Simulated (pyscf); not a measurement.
H₃Si–AsH–GaH₂ -> H₃Si–As=GaH + H₂, an elimination (singlet surface; As–H, Ga–H broken, H–H formed). Single points on ωB97X-D3(BJ)/def2-SVP structures (PySCF, gas phase). Energies in kJ/mol from the reactant's lowest minimum found.

Small-basis levels: PySCF, no dispersion term, spherical d functions. AM1 to PM7: differences of heats of formation from MOPAC. GFN2-xTB: tblite. Cost: rough CPU time at the saddle relative to B3LYP/6-31G*+LANL2DZ, from one job on a shared machine, so that differences up to a factor of 2 rank nothing.

| level | barrier | reaction energy | cost |
|---|---|---|---|
| HF/3-21G | 271.5 | +99.6 | 0.2 |
| HF/6-31G*+LANL2DZ | 271.4 | +82.1 | 0.1 |
| MP2/6-31G*+LANL2DZ | 222.2 | +52.8 | 0.2 |
| SVWN5/6-31G*+LANL2DZ | 171.9 | +96.3 | 1 |
| B3LYP/STO-3G | 288.7 | +57.7 | 2 |
| B3LYP/3-21G | 205.8 | +93.5 | 2 |
| M06-2X/6-31G*+LANL2DZ | 211.1 | +80.8 | 2 |
| B3LYP/6-311+G**+LANL2DZ | 201.3 | +84.8 | 1 |
| GFN2-xTB | 203.0 | +132.0 | – |
| AM1 | 73.3 | +11.9 | – |
| PM6 | 290.9 | +1.5 | – |
| PM7 | 276.6 | -39.2 | – |
| ωB97M-D3(BJ)/def2-TZVP | 214.4 | +89.9 | – |

Against the last row the barrier runs from -141.0 (AM1) to +76.5 kJ/mol (PM6). ωB97M-D3(BJ)/def2-TZVP has limits of its own. On the product side the descent ends in an adduct with a Ga–Si contact (not fully relaxed), 4.6 kJ/mol under the separated species and 135.9 kJ/mol under the saddle at ωB97X-D3(BJ)/def2-TZVP. At the saddle there is also a short Ga–H contact that neither side keeps. At ωB97X-D3(BJ) the barrier from the zero used here is 228.8 kJ/mol. The same reactants have a lower exit, to HGa=AsH + SiH₄ (barrier +178.9 kJ/mol at ωB97M-D3(BJ), against +214.4 kJ/mol here). Both H₃Si–AsH–GaH₂ and H₃Si–As=GaH are folded at As, which brings the silyl group close to Ga; Si has no lone pair to give, so this is no dative Ga–Si bond. H₃Si–As=GaH lies 39.7 kJ/mol over its isomer H₃Si–AsH–Ga [singlet] (electronic energy, ωB97M-D3(BJ)). One saddle was located; it need not be the lowest between these sides. In the def2 sets elements up to Kr have no core potential.
